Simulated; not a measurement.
System: K3Sb (P6₃/mmc, No. 194). Method: r²SCAN+SOC (plane waves, PAW).

Numerical settings: plane-wave cutoff 560 eV, 6×6×4 k mesh (along the axes of the cell as run), Fermi–Dirac smearing 0.01 eV, PAW data made under PBE.

Cell (measured lattice):

```cif
data_K6Sb2
_chemical_formula_sum 'Sb2 K6'
_space_group_name_H-M_alt 'P 1'
_space_group_IT_number 1
_cell_length_a 6.02500
_cell_length_b 6.02500
_cell_length_c 10.69300
_cell_angle_alpha 90.000
_cell_angle_beta 90.000
_cell_angle_gamma 120.000
loop_
_space_group_symop_operation_xyz
  'x, y, z'
loop_
_atom_site_label
_atom_site_type_symbol
_atom_site_fract_x
_atom_site_fract_y
_atom_site_fract_z
_atom_site_occupancy
Sb1 Sb 0.33333 0.66667 0.25000 1
Sb2 Sb 0.66667 0.33333 0.75000 1
K1 K 0.00000 0.00000 0.25000 1
K2 K 0.00000 0.00000 0.75000 1
K3 K 0.33333 0.66667 0.58300 1
K4 K 0.66667 0.33333 0.41700 1
K5 K 0.66667 0.33333 0.08300 1
K6 K 0.33333 0.66667 0.91700 1
```

Question: What does this level give for the band gap?

Answer: 
- band gap = 0.73 eV (direct)

Note: cell and atoms aren't relaxed at this level (pressure 0.3 GPa).
